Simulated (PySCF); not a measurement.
Symmetry of computed structures. Method used: PySCF 2.14.0, PBE0-D3(BJ)/def2-SVP geometry optimisation, gas phase. The symmetry is that of the one conformer found, every atom within 0.08 Å of its image; none is proved a minimum here. The geometries of the anions come from a basis without diffuse functions.

(1) `[CH3:1]/[N:2]=[CH:3]/[CH:4]([F:5])[F:6]` with N2–C3–C4–F5 -121°, H–C1–N2–C3 0° (nearest H): symmetry, top, dipole?

(2) `N` (NH3): symmetry, top, dipole?

(3) Point group, rotor type and polarity of `[CH3:1][N:2]([CH3:3])[c:4]1[cH:5][cH:6][cH:7][cH:8][cH:9]1` with H–C1–N2–C3 19° (nearest H), H–C3–N2–C1 -19° (nearest H)?

(4) `[BH2:1][CH2:2][BH:3][N:4]1[CH2:5][CH2:6][CH2:7][CH2:8]1` with H–B1–C2–B3 -91° and 85°, B1–C2–B3–N4 88°, C2–B3–N4–C5 180°, B3–N4–C5–C6 -161°, N4–C5–C6–C7 -34°, C5–C6–C7–C8 39°, C6–C7–C8–N4 -30°: symmetry, top, dipole?

(5) Point group, rotor type and polarity of `[O:1]=[S:2](=[O:3])([O-:4])[c:5]1[cH:6][cH:7][c:8]([F:9])[cH:10][cH:11]1` (charge -1)?

(6) Point group, rotor type and polarity of `[O:1]=[N+:2]([O-:3])[c:4]1[cH:5][cH:6][cH:7][s:8]1`?

## Answers

(1) Cs; near-prolate asymmetric top; symmetry number 1; 2 operations, which sort the 11 atoms into 9 sets; dipole 2.21 D, in the ac plane, which is the mirror; A, B, C = 8695, 1841, 1631 MHz; heavy atoms equivalent by symmetry: F5/F6.

(2) C3v; oblate symmetric top; symmetry number 3; 6 operations, which sort the 4 atoms into 2 sets; dipole 1.79 D, along the axis; A, B, C = 291800, 291761, 190805 MHz.

(3) Cs; asymmetric top; symmetry number 1; 2 operations, which sort the 20 atoms into 12 sets; dipole 2.09 D, in the ac plane, which is the mirror; heavy atoms equivalent by symmetry: C1/C3, C5/C9, C6/C8.

(4) C1; near-prolate asymmetric top; symmetry number 1; this conformer is chiral (no improper operation); dipole 2.76 D; A, B, C = 4550, 1227, 1084 MHz.

(5) Cs; near-prolate asymmetric top; symmetry number 1; 2 operations, which sort the 15 atoms into 10 sets; dipole about the centre of mass 8.07 D, in the ac plane, which is the mirror; A, B, C = 2692, 549.5, 500.9 MHz; heavy atoms equivalent by symmetry: O1/O3, C6/C11, C7/C10.

(6) Cs; asymmetric top; symmetry number 1; 2 operations, which sort the 11 atoms into 11 sets; dipole 4.69 D, in the ab plane, which is the mirror; A, B, C = 3834, 1528, 1093 MHz; heavy atoms equivalent by symmetry: none.

Cost: 6 timed runs behind this (PBE0-D3(BJ)/def2-SVP geometry optimisation; inputs of 4 to 21 atoms) needed 2 s to 2.6 min of wall time each (median 1.8 min), on one thread of various AMD EPYC, Arm Neoverse and Intel Xeon processors (where recorded). Some hosts were shared, so the times are rough.
